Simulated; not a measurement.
The same path of BClFH + H2 (6 atoms, charge 0, multiplicity 1) was run 3 times with different band settings. Lost on the way: B1–F2, H5–H6. Made: B1–H5, F2–H6.

The calculation used RKS PBE0-D4/cc-pVDZ.

Relaxed end points:

```xyz
6
Properties=species:S:1:pos:R:3
B 0.017 -0.487 -0.039
F 0.034 -0.886 1.223
Cl 1.516 -0.518 -0.944
H -1.005 -0.126 -0.552
H 0.389 2.396 0.786
H 0.197 2.085 1.455
```

```xyz
6
Properties=species:S:1:pos:R:3
B -0.064 0.592 -0.244
F -0.061 0.344 1.699
Cl 1.589 -0.091 -0.506
H -0.977 -0.145 -0.492
H -0.139 1.789 -0.246
H 0.801 -0.025 1.719
```

Common settings: climbing image yes; spring 5.0 eV/Å²; start path through a guess of the saddle point; force threshold 0.03 eV/Å; iteration limit 60; end points relaxed.

| run | movable images | optimiser | largest step |
| --- | --- | --- | --- |
| 1 | 9 | quadratic models (default) | default |
| 2 | 3 | quadratic models (default) | default |
| 3 | 9 | fire | 0.02 Å |

What does each run give, and how far can it be trusted?

Run 1: converged after 30 iterations, highest image 1.714 eV above the first end. A vibrational analysis at the climbing image gives one clearly imaginary mode, 1138i cm⁻¹: a first-order saddle point.
Run 2: converged after 12 iterations, highest image 1.714 eV above the first end. Neighbouring images differ by up to 1.5 eV, so the band resolves the path poorly. Another band between the same ends (9 images) ends at a top of the same energy, where a vibrational analysis finds 1 clearly imaginary mode. So few images can step over the top or miss a turn of the path.
Run 3: converged after 58 iterations, highest image 1.714 eV above the first end. Another band between the same ends (9 images) ends at a top of the same energy, where a vibrational analysis finds 1 clearly imaginary mode.
The orbitals stay closed-shell, which can raise the energy where a bond breaks towards radicals; this wasn't checked here.

Wall times: PBE0-D4/cc-pVDZ vibrational analysis, 43 s; PBE0-D4/cc-pVDZ relaxation (2 runs, 6 atoms), 20 to 66 s each; PBE0-D4/cc-pVDZ path search (3 runs, 6 atoms), 69 s to 14 min each. They ran on one thread of Arm Neoverse V1. Launch command: `dft run input.yaml --threads 1 --pin off --max-ram 2048MiB --backend cpu --events-out ev --progress --plain --runs-dir out`. This isn't a like-for-like benchmark. The hosts were shared with other jobs. The program was a development build.
